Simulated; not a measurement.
bcc Ta was calculated with HSE06 (plane waves, PAW).

A relaxed, unreconstructed slab of the (100) face has 8 atoms, two equal faces of 10.930 Å² each and an energy of -79458.2388 eV. A bulk cell of 2 atoms with the same orientation and in-plane k mesh has -19865.4554 eV. Energies are extrapolated to zero smearing.

Settings: plane-wave cutoff 500 eV, 8×8×1 k mesh (along the axes of the cell as run), Fermi–Dirac smearing 0.1 eV, scalar-relativistic PAW data made under PBE.

Worked out: γ = (E_slab − N E_bulk per atom)/2A = [-79458.2388 − 8 × (-19865.4554/2)]/(2 × 10.930) = 0.1639 eV/Å². With 16.022 J/m² per eV/Å² this is 2.63 J/m², or 1.79 eV per surface cell and face.

Note: exact exchange on metals is sensitive to the k mesh and can open a false gap; the run warned that the count of filled bands differs between k points; the run warned that its SCF threshold was loose for the stress; the run warned of electron density left in the vacuum; the run warned that its exchange threshold was loose for the stress.

The program is a quantum-chemistry and plane-wave code.
